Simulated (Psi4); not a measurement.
# Si2H6O (disiloxane) at PBE0/cc-pVDZ

What is the vertical singlet–triplet gap of Si2H6O (disiloxane) at PBE0/cc-pVDZ? 

Program for the calculation: Psi4 1.11.

**1. The molecule**

The species is Si2H6O (9 atoms), meant as a singlet with charge 0. As SMILES, `[SiH3]O[SiH3]`. Geometry: relaxed at PBE0-D4/def2-TZVP.

Bond lengths: Si1–O2 1.634 Å, O2–Si3 1.634 Å, Si1–H4 1.487 Å, Si1–H5 1.483 Å, Si1–H6 1.487 Å, Si3–H7 1.483 Å, Si3–H8 1.486 Å, Si3–H9 1.487 Å. Some angles: Si1–O2–Si3 147.2°, O2–Si1–H4 110.2°, O2–Si1–H5 108.3°, O2–Si1–H6 110.2°, O2–Si3–H7 108.3°, O2–Si3–H8 110.2°, O2–Si3–H9 110.2°, H4–Si1–H5 109.6°, H4–Si1–H6 109.0°, H5–Si1–H6 109.6°.

**2. Energy and forces at PBE0/cc-pVDZ**

The input, calc.dat:

```
memory 2200 mb

molecule {
  0 1
  Si    -0.710290     1.052660    -0.919520
  O      0.425550     0.090990    -0.245380
  Si     0.775570    -1.038810     0.881750
  H     -1.787270     0.226580    -1.525660
  H     -0.060640     1.872420    -1.970220
  H     -1.306170     1.942760     0.111330
  H      2.224270    -1.343130     0.800010
  H     -0.009310    -2.275600     0.628780
  H      0.448290    -0.527870     2.238910
  symmetry c1
}

set basis cc-pVDZ
set reference rks
set puream true
set e_convergence 1e-09
set d_convergence 1e-08
set scf_type pk
set dft_radial_points 99
set dft_spherical_points 590

E, wfn = gradient("pbe0", return_wfn=True)
```

Started as:

```bash
$ psi4 -n 1 calc.dat calc.out
```

calc.out:

```text
[...]
  Running in c1 symmetry.
[...]
  Nuclear repulsion =  159.419028914662164
[...]
  Multiplicity = 1
[...]
  Nalpha       = 21
  Nbeta        = 21
[...]
    Number of basis functions: 80
[...]
   @RKS iter   1:  -657.37952795327692   -3.83346e-01   7.50651e-03 ADIIS/DIIS
[...]
   @RKS iter  10:  -657.52488208053171   -5.68434e-13   9.04315e-10 DIIS
[...]
    Orbital Energies [Eh]
    ---------------------
    Doubly Occupied:
       1A    -66.294169     2A    -66.294169     3A    -19.220356
       4A     -5.362218     5A     -5.362181     6A     -3.698171
       7A     -3.698159     8A     -3.694886     9A     -3.694884
      10A     -3.694872    11A     -3.694871    12A     -1.031419
      13A     -0.616807    14A     -0.523099    15A     -0.445866
      16A     -0.426414    17A     -0.425638    18A     -0.358816
      19A     -0.358423    20A     -0.319035    21A     -0.314407
[...]
  @RKS Final Energy:  -657.52488208053171
   => Energetics <=
    Nuclear Repulsion Energy =            159.4190289146621637
    One-Electron Energy =               -1226.7321476280042134
    Two-Electron Energy =                 449.4116219665299354
    DFT Exchange-Correlation Energy =     -39.6233853337196749
    Empirical Dispersion Energy =           0.0000000000000000
    VV10 Nonlocal Energy =                  0.0000000000000000
    Total Energy =                       -657.5248820805315972
[...]
 Multipole Moments:
 ------------------------------------------------------------------------------------
     Multipole            Electronic (a.u.)      Nuclear  (a.u.)        Total (a.u.)
 ------------------------------------------------------------------------------------
 L = 1.  Multiply by 2.5417464519 to convert [e a0] to [Debye]
 Dipole X            :          0.9263736           -1.0486308           -0.1222572
 Dipole Y            :          0.1980918           -0.2239048           -0.0258130
 Dipole Z            :         -0.5341846            0.6050292            0.0708446
 Magnitude           :                                                    0.1436388
[...]
  -Total Gradient:
     Atom            X                  Y                   Z
    ------   -----------------  -----------------  -----------------
       1        0.016002499574    -0.013301237550     0.009249263267
       2       -0.013728694175    -0.002953748133     0.007902549331
       3       -0.004639915516     0.015752581504    -0.015783984388
       4        0.003616864986     0.002482282499     0.002097848434
       5       -0.002053559630    -0.002631416098     0.003363282017
       6        0.002069872031    -0.003052261653    -0.003175955035
       7       -0.004627303967     0.000990254472     0.000242218976
       8        0.002418216913     0.004170970708     0.000647389778
       9        0.000939581834    -0.001458072741    -0.004541350142
[...]
```


**3. The triplet, same level**

The input, input.json:

```json
{
  "schema_name": "qcschema_input",
  "schema_version": 1,
  "molecule": {
    "schema_name": "qcschema_molecule",
    "schema_version": 2,
    "symbols": ["Si", "O", "Si", "H", "H", "H", "H", "H", "H"],
    "geometry": [-1.34225357, 1.9892391, -1.73764097, 0.80417295, 0.17194618, -0.463701, 1.46561489, -1.9630664, 1.66626601, -3.37745081, 0.42817415, -2.88307956, -0.11459299, 3.53836099, -3.72317621, -2.46830357, 3.67128433, 0.21038321, 4.20326113, -2.53814785, 1.5117998, -0.01759335, -4.30026077, 1.18822199, 0.84714532, -0.99752973, 4.23092672],
    "molecular_charge": 0,
    "molecular_multiplicity": 3,
    "fix_symmetry": "c1"
  },
  "driver": "gradient",
  "model": {
    "method": "pbe0",
    "basis": "cc-pVDZ"
  },
  "keywords": {
    "reference": "uks",
    "puream": true,
    "e_convergence": 1e-09,
    "d_convergence": 1e-08,
    "scf_type": "pk",
    "dft_radial_points": 99,
    "dft_spherical_points": 590,
    "maxiter": 100
  }
}
```

Started as:

```bash
$ psi4 --qcschema input.json -n 1 --memory 2200MB
```

stdout (excerpt; [...] marks lines left out):

```text
[...]
  Running in c1 symmetry.
[...]
  Nuclear repulsion =  159.419028903609188
[...]
  Multiplicity = 3
[...]
  Nalpha       = 22
  Nbeta        = 20
[...]
    Number of basis functions: 80
[...]
   @UKS iter   1:  -657.10338158036018   -1.07200e-01   7.49351e-03 DIIS/ADIIS
[...]
   @UKS iter  18:  -657.27108558220698   -1.93268e-12   4.29659e-09 DIIS
[...]
   @S^2 Observed:                2.007256603E+00
[...]
  @UKS Final Energy:  -657.27108558220698
   => Energetics <=
    Nuclear Repulsion Energy =            159.4190289036091883
    One-Electron Energy =               -1225.7110303837225729
    Two-Electron Energy =                 448.5591825600199058
    DFT Exchange-Correlation Energy =     -39.5382666621134931
    Empirical Dispersion Energy =           0.0000000000000000
    VV10 Nonlocal Energy =                  0.0000000000000000
    Total Energy =                       -657.2710855822069789
[...]
 Multipole Moments:
 ------------------------------------------------------------------------------------
     Multipole            Electronic (a.u.)      Nuclear  (a.u.)        Total (a.u.)
 ------------------------------------------------------------------------------------
 L = 1.  Multiply by 2.5417464519 to convert [e a0] to [Debye]
 Dipole X            :          0.7711013           -1.0486308           -0.2775295
 Dipole Y            :          0.1418537           -0.2239048           -0.0820510
 Dipole Z            :         -0.4713234            0.6050292            0.1337059
 Magnitude           :                                                    0.3187981
[...]
  -Total Gradient:
     Atom            X                  Y                   Z
    ------   -----------------  -----------------  -----------------
       1        0.041916811718    -0.051920952311     0.039330044110
       2       -0.034619655847    -0.006620232766     0.020875036186
       3       -0.031186053056     0.050951924901    -0.049311221880
       4        0.007505265847     0.007367583169    -0.000673408487
       5       -0.003337552905     0.000865481797     0.000733474406
       6        0.005275492646    -0.000931376405    -0.008544542417
       7       -0.001689480772    -0.001450479019     0.002733650233
       8        0.009158473711     0.005046482156     0.001339183858
       9        0.006973412082    -0.003309228157    -0.006480427354
[...]
```


**4. Summary of results**

At PBE0/cc-pVDZ:

| quantity | value |
| --- | --- |
| singlet: total energy | -657.52488 Eh |
| singlet: dipole moment | 0.37 D |
| singlet: HOMO energy | -8.56 eV |
| singlet: LUMO energy | 0.22 eV |
| singlet: HOMO–LUMO gap | 8.78 eV |
| singlet: largest force on an atom | 1.171 eV/Å |
| triplet: total energy | -657.27109 Eh |
| triplet: dipole moment | 0.81 D |
| triplet: HOMO energy (highest over α and β) | -2.01 eV |
| triplet: ⟨S²⟩ | 2.007 |
| triplet: largest force on an atom | 3.983 eV/Å |
| vertical energy of the triplet above the singlet | 6.906 eV |

**Reading.** At this shape the triplet lies 6.91 eV (666 kJ/mol) above the singlet. The largest force (singlet) is 1.17 eV/Å: the shape isn't a stationary point for this species at this level.

Run times: of two timed runs behind this (inputs of 9 atoms), the shorter took 38 s of wall time and the longer 60 s, on one thread of Intel Xeon at 2.6 GHz (Ice Lake). The hosts were shared, so the times are rough.
